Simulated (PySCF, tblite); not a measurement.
# C3H8O2: deprotonation, NMR shifts, part 3 of 4

tblite 0.8.0 and PySCF 2.14.0. Atoms count from 0. The steps go on from the part before.

## 21. Optimising the geometry with GFN2-xTB

This step treats C₃H₇O₂−, `[CH2-]OCCO`.

The job: settings as JSON, then the geometry in Å.

```
{"job": {"kind": "relax", "xc": "GFN2-xTB", "basis": "xTB"}, "charge": -1, "multiplicity": 1}
C      1.842800     0.295300     0.644300
O      0.425400     0.183700     0.650000
C     -0.089900    -0.435000    -0.468100
C     -1.614500    -0.331400    -0.377400
O     -2.060400     0.975500    -0.259100
H      2.125800     0.778000     1.579600
H      2.164900     0.933300    -0.209400
H      0.242600     0.116500    -1.376500
H      0.224100    -1.492100    -0.556400
H     -2.082900    -0.796800    -1.244900
H     -1.945800    -0.941700     0.514000
H     -1.558400     1.393000     0.434500
```

Standard output:

```text
step      E/eV     max force
  0    -494.90222    3.718
  1    -495.16835    1.558
  2    -495.22708    0.569
  3    -495.24769    0.415
  4    -495.25958    0.310
  5    -495.26941    0.272
  6    -495.27364    0.216
  7    -495.27744    0.226
  8    -495.28249    0.240
  9    -495.28839    0.230
 10    -495.29392    0.243
 11    -495.29869    0.225
 12    -495.30304    0.177
 13    -495.30675    0.195
 14    -495.30926    0.120
 15    -495.31080    0.110
 16    -495.31192    0.106
 17    -495.31321    0.135
 18    -495.31457    0.127
 19    -495.31573    0.091
 20    -495.31671    0.093
 21    -495.31773    0.122
 22    -495.31885    0.131
 23    -495.31999    0.091
 24    -495.32109    0.096
 25    -495.32228    0.107
 26    -495.32386    0.143
 27    -495.32571    0.139
 28    -495.32715    0.126
 29    -495.32790    0.085
 30    -495.32832    0.078
 31    -495.32877    0.096
 32    -495.32933    0.079
 33    -495.32991    0.079
 34    -495.33037    0.063
 35    -495.33072    0.053
 36    -495.33100    0.051
 37    -495.33121    0.033
 38    -495.33137    0.027
 39    -495.33148    0.027
 40    -495.33156    0.026
 41    -495.33165    0.026
 42    -495.33174    0.029
 43    -495.33187    0.036
 44    -495.33208    0.048
 45    -495.33238    0.056
 46    -495.33277    0.069
 47    -495.33323    0.071
 48    -495.33370    0.057
 49    -495.33412    0.057
 50    -495.33450    0.048
 51    -495.33478    0.041
 52    -495.33496    0.033
 53    -495.33512    0.032
 54    -495.33527    0.031
 55    -495.33539    0.028
 56    -495.33549    0.028
 57    -495.33565    0.034
 58    -495.33589    0.045
 59    -495.33622    0.053
 60    -495.33656    0.057
 61    -495.33688    0.061
 62    -495.33724    0.068
 63    -495.33773    0.072
 64    -495.33833    0.067
 65    -495.33891    0.056
 66    -495.33921    0.035
 67    -495.33927    0.029
 68    -495.33932    0.025
 69    -495.33935    0.022
 70    -495.33943    0.013
 71    -495.33946    0.014
 72    -495.33949    0.010
 73    -495.33950    0.008
```

Step by step: (not every step is listed)

```
step  energy from step 0 (eV)  largest force (eV/Å)
   0                   0.0000                3.7181
   1                  -0.2661                1.5575
   2                  -0.3249                0.5689
   3                  -0.3455                0.4148
   4                  -0.3574                0.3099
   5                  -0.3672                0.2719
   6                  -0.3714                0.2164
   7                  -0.3752                0.2263
   8                  -0.3803                0.2397
  14                  -0.4070                0.1204
  20                  -0.4145                0.0934
  26                  -0.4216                0.1430
  32                  -0.4271                0.0794
  38                  -0.4291                0.0267
  44                  -0.4299                0.0480
  50                  -0.4323                0.0475
  56                  -0.4333                0.0277
  62                  -0.4350                0.0682
  68                  -0.4371                0.0255
  69                  -0.4371                0.0217
  70                  -0.4372                0.0135
  71                  -0.4372                0.0137
  72                  -0.4373                0.0102
  73                  -0.4373                0.0083
```

Distances of close pairs at the start and the end, largest changes first:

```csv
bond,before (Å),after (Å),change (Å)
C0–O1,1.422,1.542,+0.120
O4–H11,0.953,0.991,+0.038
C0–H5,1.090,1.128,+0.038
C0–H6,1.113,1.144,+0.030
C3–H10,1.130,1.103,-0.027
C3–O4,1.386,1.404,+0.018
C2–C3,1.531,1.541,+0.010
C3–H9,1.090,1.097,+0.007
```

The next job starts from the end point, and lists it.

## 22. Vibrational analysis with GFN2-xTB

The job: settings as JSON, then the geometry in Å.

```
{"job": {"kind": "ir", "xc": "GFN2-xTB", "basis": "xTB"}, "charge": -1, "multiplicity": 1}
C      1.885456     0.356796     0.568443
O      0.354308     0.198576     0.654109
C     -0.126696    -0.517343    -0.414966
C     -1.657830    -0.342490    -0.406888
O     -1.949939     0.975725    -0.020375
H      2.063189     0.921307     1.528279
H      2.003954     1.171138    -0.225667
H      0.285923    -0.124567    -1.366668
H      0.135824    -1.593237    -0.367706
H     -2.092936    -0.531687    -1.396296
H     -2.109163    -1.045645     0.313856
H     -1.118467     1.209859     0.464460
```

Standard output:

```text
mode    cm-1     km/mol
  1      55.1      9.55
  2     127.4     10.29
  3     168.3      7.75
  4     239.6     12.31
  5     364.3     21.28
  6     552.9      2.28
  7     684.6    136.75
  8     808.7     80.72
  9     901.4     32.50
 10     937.9     48.97
 11    1075.4     56.03
 12    1088.7     58.41
 13    1126.2     40.69
 14    1160.3     22.90
 15    1194.5      5.66
 16    1209.0     45.66
 17    1216.8     31.77
 18    1287.6     29.19
 19    1328.0     34.42
 20    1369.3    194.59
 21    1494.4      8.65
 22    1508.7     59.92
 23    1517.0     16.26
 24    2389.1    593.84
 25    2571.5    478.49
 26    2710.4    167.60
 27    2780.1    151.58
 28    2819.9    180.98
 29    2903.7    146.34
 30    3022.8    362.15
ZPE 242.925  H(298)-E 262.395  G(298)-E 165.053 kJ/mol  S 326.49 J/(mol K)
```

Which atoms move in the most intense modes:

| cm⁻¹ | km/mol | atoms |
| --- | --- | --- |
| 1369 | 194.6 | H11 46 %, H9 19 %, C3 16 %, H10 10 % |
| 2389 | 593.8 | H6 91 % |
| 2572 | 478.5 | H5 92 % |
| 2710 | 167.6 | H8 53 %, H7 38 % |
| 2780 | 151.6 | H7 55 %, H8 41 % |
| 2820 | 181.0 | H10 87 % |
| 2904 | 146.3 | H9 89 % |
| 3023 | 362.1 | H11 93 % |

## 23. Geometry optimisation at PBE0-D3(BJ)/ma-def2-SVP

This step treats C3H7O2−, `[CH2-]OCCO`.

Settings changed since step 22:

```diff
@@ -1,2 +1,2 @@
-{"job": {"kind": "ir", "xc": "GFN2-xTB", "basis": "xTB"}, "charge": -1, "multiplicity": 1}
+{"job": {"xc": "PBE0", "basis": "ma-def2-SVP", "d3": "d3bj", "grid": 1, "kind": "geom"}, "charge": -1, "multiplicity": 1}
 C      1.885456     0.356796     0.568443
```

Standard output:

```text
step   0  E = -268.40739522  max force = 0.016781
step   1  E = -268.40932443  max force = 0.006351
step   2  E = -268.40979649  max force = 0.003703
step   3  E = -268.41030237  max force = 0.001858
step   4  E = -268.41049293  max force = 0.002565
step   5  E = -268.41062990  max force = 0.001594
step   6  E = -268.41067500  max force = 0.000539
step   7  E = -268.41069709  max force = 0.000569
step   8  E = -268.41072960  max force = 0.001465
step   9  E = -268.41079629  max force = 0.003014
step  10  E = -268.41085760  max force = 0.003324
step  11  E = -268.41091452  max force = 0.001763
step  12  E = -268.41094293  max force = 0.000554
step  13  E = -268.41094748  max force = 0.000443
optimisation converged
```

Run time: 65 s. Hardware: 1 thread of Intel Xeon Platinum 8488C, shared host; peak memory 0.55 GiB.

The steps of the relaxation:

```
step  energy from step 0 (eV)  largest force component (eV/Å)
   0                   0.0000                          0.8629
   1                  -0.0525                          0.3266
   2                  -0.0653                          0.1904
   3                  -0.0791                          0.0955
   4                  -0.0843                          0.1319
   5                  -0.0880                          0.0820
   6                  -0.0892                          0.0277
   7                  -0.0898                          0.0293
   8                  -0.0907                          0.0753
   9                  -0.0925                          0.1550
  10                  -0.0942                          0.1709
  11                  -0.0958                          0.0907
  12                  -0.0965                          0.0285
  13                  -0.0967                          0.0228
```

Close pairs (by a distance rule), those that changed most:

```
  bond  before (Å)  after (Å)  change (Å)
 C0–O1       1.542      1.478      -0.064
 C0–H6       1.144      1.114      -0.029
 C2–C3       1.541      1.522      -0.019
O4–H11       0.991      0.977      -0.014
 C0–H5       1.128      1.118      -0.009
 C3–H9       1.097      1.105      +0.008
C3–H10       1.103      1.111      +0.008
 O1–C2       1.374      1.380      +0.007
```

The end geometry stands in the next job.

| at the end point | value |
| --- | --- |
| point group (found at 0.08 Å tolerance) | C1 |
| rotational constants (GHz, main isotopes) | 12.549, 3.048, 2.636 |

## 24. Harmonic vibrations (C₃H₇O₂−, [CH2-]OCCO, multiplicity 1): PBE0-D3(BJ)/ma-def2-SVP

The job: settings as JSON, then the geometry in Å.

```
{"job": {"xc": "PBE0", "basis": "ma-def2-SVP", "d3": "d3bj", "grid": 2, "kind": "hessian"}, "charge": -1, "multiplicity": 1}
C      1.878927     0.525998     0.225590
O      0.441987     0.287488     0.474304
C     -0.189250    -0.464500    -0.495993
C     -1.684434    -0.317198    -0.251110
O     -1.998635     1.040730    -0.065127
H      2.411292    -0.101193     0.983037
H      2.035393     1.577205     0.559985
H      0.094064    -0.093323    -1.504588
H      0.094700    -1.541813    -0.461841
H     -2.262937    -0.708166    -1.107831
H     -1.975878    -0.904615     0.646009
H     -1.172754     1.381303     0.329353
```

Standard output:

```text
coarse grid: 9776 points
cycle   1  E = -268.2114758713  dE =  4.527e-01  |g| = 7.764e-01  |ddm| = 3.460e+00
cycle   2  E = -267.0876787666  dE =  1.124e+00  |g| = 1.713e+00  |ddm| = 7.385e+01
cycle   3  E = -268.3046806343  dE = -1.217e+00  |g| = 4.268e-01  |ddm| = 7.369e+01
cycle   4  E = -268.3553520519  dE = -5.067e-02  |g| = 1.122e-01  |ddm| = 9.164e-01
cycle   5  E = -268.3598366541  dE = -4.485e-03  |g| = 5.055e-02  |ddm| = 7.057e-01
cycle   6  E = -268.3605616437  dE = -7.250e-04  |g| = 1.746e-02  |ddm| = 4.434e-01
cycle   7  E = -268.3606166085  dE = -5.496e-05  |g| = 6.178e-03  |ddm| = 1.153e-01
cycle   8  E = -268.3606247408  dE = -8.132e-06  |g| = 1.377e-03  |ddm| = 1.225e-02
final grid: 93648 points
cycle   9  E = -268.4109478642  dE = -1.295e-05  |g| = 1.348e-02  |ddm| = 7.297e-02
cycle  10  E = -268.4109005532  dE =  4.731e-05  |g| = 2.070e-02  |ddm| = 8.465e-02
cycle  11  E = -268.4109840460  dE = -8.349e-05  |g| = 1.209e-03  |ddm| = 4.309e-02
cycle  12  E = -268.4109843931  dE = -3.471e-07  |g| = 2.062e-04  |ddm| = 2.529e-03
cycle  13  E = -268.4109844004  dE = -7.305e-09  |g| = 1.238e-04  |ddm| = 1.728e-03
cycle  14  E = -268.4109844039  dE = -3.423e-09  |g| = 1.851e-05  |ddm| = 2.582e-04
cycle  15  E = -268.4109844040  dE = -9.459e-11  |g| = 2.840e-06  |ddm| = 7.050e-05
converged SCF energy = -268.4109844040

mode    cm-1
  1      68.2
  2      95.7
  3     188.9
  4     269.8
  5     399.3
  6     567.9
  7     649.0
  8     804.9
  9     896.1
 10     917.6
 11    1021.3
 12    1112.4
 13    1138.5
 14    1195.5
 15    1201.1
 16    1225.7
 17    1250.6
 18    1339.7
 19    1357.7
 20    1435.8
 21    1451.9
 22    1478.2
 23    1487.9
 24    2885.6
 25    2933.5
 26    2964.2
 27    2969.1
 28    2992.0
 29    3062.2
 30    3648.2
ZPE 257.247  H(298)-E 276.527  G(298)-E 179.632 kJ/mol  S 324.99 J/(mol K)
```

Run time: 4.8 min. Hardware: 1 thread of Intel Xeon Platinum 8488C, shared host; peak memory 1.8 GiB.

Zero-point energy 257.25 kJ/mol (xTB gave 242.93).

## 25. Single point (C3H7O2−, [CH2-]OCCO, multiplicity 1): wB97X-D3(BJ)/ma-def2-TZVP

Geometry: PBE0-D3(BJ)/ma-def2-SVP.

Settings changed since step 24:

```diff
@@ -1,2 +1,2 @@
-{"job": {"xc": "PBE0", "basis": "ma-def2-SVP", "d3": "d3bj", "grid": 2, "kind": "hessian"}, "charge": -1, "multiplicity": 1}
+{"job": {"kind": "sp", "xc": "wB97X", "basis": "ma-def2-TZVP", "d3": "d3bj", "grid": 2}, "charge": -1, "multiplicity": 1}
 C      1.878927     0.525998     0.225590
```

Standard output:

```text
coarse grid: 9776 points
cycle   1  E = -268.9469093222  dE =  5.609e-01  |g| = 8.353e-01  |ddm| = 2.372e+00
cycle   2  E = -268.9411217347  dE =  5.788e-03  |g| = 9.555e-01  |ddm| = 2.055e+00
cycle   3  E = -269.0992584636  dE = -1.581e-01  |g| = 6.361e-02  |ddm| = 1.154e+00
cycle   4  E = -269.1000977298  dE = -8.393e-04  |g| = 4.026e-02  |ddm| = 1.803e-01
cycle   5  E = -269.1004685350  dE = -3.708e-04  |g| = 1.279e-02  |ddm| = 6.446e-02
cycle   6  E = -269.1005402577  dE = -7.172e-05  |g| = 4.093e-03  |ddm| = 6.103e-02
cycle   7  E = -269.1005561922  dE = -1.593e-05  |g| = 1.952e-03  |ddm| = 4.707e-02
cycle   8  E = -269.1005626156  dE = -6.423e-06  |g| = 7.527e-04  |ddm| = 5.440e-02
final grid: 93648 points
cycle   9  E = -269.0970698880  dE = -5.102e-05  |g| = 7.118e-03  |ddm| = 4.214e-02
cycle  10  E = -269.0970687720  dE =  1.116e-06  |g| = 7.815e-03  |ddm| = 9.711e-03
cycle  11  E = -269.0970783947  dE = -9.623e-06  |g| = 4.894e-04  |ddm| = 4.587e-03
cycle  12  E = -269.0970785391  dE = -1.444e-07  |g| = 3.085e-04  |ddm| = 3.212e-03
cycle  13  E = -269.0970785916  dE = -5.252e-08  |g| = 1.108e-04  |ddm| = 1.380e-03
cycle  14  E = -269.0970786155  dE = -2.389e-08  |g| = 6.442e-05  |ddm| = 1.553e-03
cycle  15  E = -269.0970786233  dE = -7.756e-09  |g| = 2.161e-05  |ddm| = 1.039e-03
converged SCF energy = -269.0970786233
```

Wall time 22 s (1 thread of Intel Xeon Platinum 8488C, shared host); peak memory 0.71 GiB.

## 26. Single point (C₃H₇O₂ radical): wB97X-D3(BJ)/ma-def2-TZVP

Geometry: PBE0-D3(BJ)/ma-def2-SVP, that of another charge or spin state.

Settings changed since step 25:

```diff
@@ -1,2 +1,2 @@
-{"job": {"kind": "sp", "xc": "wB97X", "basis": "ma-def2-TZVP", "d3": "d3bj", "grid": 2}, "charge": -1, "multiplicity": 1}
+{"job": {"kind": "sp", "xc": "wB97X", "basis": "ma-def2-TZVP", "d3": "d3bj", "grid": 2}, "charge": 0, "multiplicity": 2}
 C      1.878927     0.525998     0.225590
```

Standard output:

```text
final grid: 93648 points
cycle   1  E = -269.0334088931  dE = -4.545e-02  |g| = 2.245e-01  |ddm| = 7.198e-01
cycle   2  E = -269.0470367580  dE = -1.363e-02  |g| = 1.462e-01  |ddm| = 2.494e-01
cycle   3  E = -269.0572046960  dE = -1.017e-02  |g| = 1.388e-02  |ddm| = 1.068e-01
cycle   4  E = -269.0573422609  dE = -1.376e-04  |g| = 8.011e-03  |ddm| = 2.367e-02
cycle   5  E = -269.0573999787  dE = -5.772e-05  |g| = 2.871e-03  |ddm| = 1.958e-02
cycle   6  E = -269.0574098360  dE = -9.857e-06  |g| = 1.322e-03  |ddm| = 6.975e-03
cycle   7  E = -269.0574128636  dE = -3.028e-06  |g| = 5.249e-04  |ddm| = 3.784e-03
cycle   8  E = -269.0574134900  dE = -6.264e-07  |g| = 3.378e-04  |ddm| = 1.210e-03
cycle   9  E = -269.0574137113  dE = -2.213e-07  |g| = 1.407e-04  |ddm| = 7.958e-04
cycle  10  E = -269.0574137758  dE = -6.453e-08  |g| = 6.652e-05  |ddm| = 4.442e-04
cycle  11  E = -269.0574137981  dE = -2.221e-08  |g| = 2.532e-05  |ddm| = 3.251e-04
cycle  12  E = -269.0574138007  dE = -2.601e-09  |g| = 1.308e-05  |ddm| = 9.957e-05
converged SCF energy = -269.0574138007
```

It took 41 s on 1 thread of Intel Xeon Platinum 8488C, shared host; peak memory 0.81 GiB.

## 27. Single point (C₃H₇O₂−, [CH2-]OCCO, multiplicity 1): wB97X-D3(BJ)/ma-def2-TZVP in ethanol

Geometry: PBE0-D3(BJ)/ma-def2-SVP.

Settings changed since step 26:

```diff
@@ -1,2 +1,2 @@
-{"job": {"kind": "sp", "xc": "wB97X", "basis": "ma-def2-TZVP", "d3": "d3bj", "grid": 2}, "charge": 0, "multiplicity": 2}
+{"job": {"kind": "sp", "xc": "wB97X", "basis": "ma-def2-TZVP", "d3": "d3bj", "grid": 2, "solvent": "ethanol"}, "charge": -1, "multiplicity": 1}
 C      1.878927     0.525998     0.225590
```

Standard output:

```text
final grid: 93648 points
cycle   1  E = -269.1931704088  dE = -4.039e-03  |g| = 3.715e-02  |ddm| = 1.187e+00
cycle   2  E = -269.1936668175  dE = -4.964e-04  |g| = 2.803e-02  |ddm| = 4.706e-01
cycle   3  E = -269.1938731671  dE = -2.063e-04  |g| = 6.498e-03  |ddm| = 8.988e-02
cycle   4  E = -269.1939092396  dE = -3.607e-05  |g| = 3.878e-03  |ddm| = 1.505e-01
cycle   5  E = -269.1939143763  dE = -5.137e-06  |g| = 8.632e-04  |ddm| = 3.407e-02
cycle   6  E = -269.1939153275  dE = -9.512e-07  |g| = 4.375e-04  |ddm| = 7.328e-03
cycle   7  E = -269.1939155631  dE = -2.355e-07  |g| = 1.707e-04  |ddm| = 3.272e-03
cycle   8  E = -269.1939156075  dE = -4.445e-08  |g| = 6.705e-05  |ddm| = 1.730e-03
cycle   9  E = -269.1939156105  dE = -3.045e-09  |g| = 2.628e-05  |ddm| = 3.510e-04
converged SCF energy = -269.1939156105
```

Run time: 24 s. Hardware: 1 thread of Intel Xeon Platinum 8488C, shared host; peak memory 0.81 GiB.

## 28. Deprotonation: wB97X-D3(BJ)/ma-def2-TZVP

This step combines the energies above: geometries from PBE0-D3(BJ)/ma-def2-SVP, zero-point and thermal terms from PBE0-D3(BJ)/ma-def2-SVP.

The job: settings as JSON, then the geometry in Å.

```
{"job": {"kind": "ac", "geom": {"xc": "PBE0", "basis": "ma-def2-SVP", "d3": "d3bj", "grid": 1}, "hess": 1, "level": {"xc": "wB97X", "basis": "ma-def2-TZVP", "d3": "d3bj", "solvents": ["ethanol"]}}, "charge": 0, "multiplicity": 1}
C      1.826567     0.301391     0.649629
O      0.436115     0.175065     0.672993
C     -0.107383    -0.427429    -0.471303
C     -1.611997    -0.346046    -0.356784
O     -2.057190     0.979353    -0.270451
H      2.324647    -0.684226     0.573705
H      2.136827     0.779740     1.588401
H      2.164432     0.927492    -0.198433
H      0.231183     0.107528    -1.381564
H      0.215100    -1.485276    -0.555207
H     -2.073527    -0.794076    -1.250158
H     -1.938919    -0.937686     0.520901
H     -1.549981     1.399748     0.434610
```

Output (the driver's rows laid out field by field):

```text
deprotonation site by site, wB97X-D3(BJ)/ma-def2-TZVP // PBE0-D3(BJ)/ma-def2-SVP

row 1
  formula                 C3H7O2
  charge                  -1
  multiplicity            1
  smiles                  COCC[O-]
  kept                    yes
  pieces                  1
  point_group             C1
  atom                    4
  element                 O
  electronic              1621.52
  enthalpy                1584.72
  free_energy             1552.93
  solution                ethanol 1290.26
  share_gas               1.0
  share_solution          ethanol 1.0

row 2
  formula                 C3H7O2
  charge                  -1
  multiplicity            1
  smiles                  CO[CH-]CO
  kept                    yes
  pieces                  1
  point_group             C1
  atom                    2
  element                 C
  electronic              1719.27
  enthalpy                1682.19
  free_energy             1649.22
  solution                ethanol 1430.46
  vertical_detachment_ev  1.097
  share_gas               1.351e-17
  share_solution          ethanol 2.742e-25

row 3
  formula                 C3H7O2
  charge                  -1
  multiplicity            1
  smiles                  [CH2-]OCCO
  kept                    yes
  pieces                  1
  point_group             C1
  atom                    0
  element                 C
  electronic              1745.46
  enthalpy                1709.07
  free_energy             1676.19
  solution                ethanol 1443.72
  vertical_detachment_ev  1.079
  share_gas               2.546e-22
  share_solution          ethanol 1.303e-27
```

Wall time 27 min (1 thread of Intel Xeon Platinum 8488C, shared host); peak memory 0.81 GiB.

Energy needed to remove a proton (kJ/mol, gas phase, 298 K for the thermal columns):

| site | product | electronic | enthalpy | free energy |
| --- | --- | --- | --- | --- |
| O4 | COCC[O-] | 1621.5 | 1584.7 | 1552.9 |
| C2 | CO[CH-]CO | 1719.3 | 1682.2 | 1649.2 |
| C0 | [CH2-]OCCO | 1745.5 | 1709.1 | 1676.2 |

Free energies in a continuum (kJ/mol, same sign; the bare proton is left unsolvated, so these are no solution acidities or basicities): ethanol: O4 1290.3, C2 1430.5, C0 1443.7.

(Part 3 of 4 ends here.)
